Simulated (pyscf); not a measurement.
Routes from HP=PH + hydrogen (H₂)

Candidate steps break at most two bonds and form at most two. Each was searched with GFN2-xTB (tblite) first. PySCF, gas phase, ωB97X-D3(BJ)/def2-SVP geometries. Energies: ωB97M-D3(BJ)/def2-TZVP, kcal/mol, from the separated reactants, singlet surface; ΔG‡ with ideal gas, 1 atm, RRHO with modes under 100 cm⁻¹ raised to 100, one conformer, R ln 2 for chiral ones without a mode under 150 cm⁻¹.

```csv
products,type,ΔE‡,ΔE,ΔG‡ 298 K,ΔG‡ 900 K,ν‡ (cm⁻¹)
HP=PH + H₂,four-centre exchange,57.7,0.0,64.2,80.3,1955i
H₂P–PH₂,addition across a multiple bond or ene-type step,66.0,-29.4,73.5,89.5,1308i
```

Plain bond fissions and candidates not yet searched are not listed, and one of them may be faster. Each barrier is that of the saddle found; lower ones may exist. All energies count separated HP=PH as its trans form. The exchange saddle joins trans-HP=PH to the cis form, which lies higher, so the ΔE of 0.0 holds only once the product has returned to trans. The addition saddle descends to cis-HP=PH + H₂ on the reactant side, so the trans form must first isomerise, by the exchange step above or by a route not listed. The restricted solution at the addition saddle is unstable towards spin polarisation, so biradical character is likely and single-reference numbers are less safe.
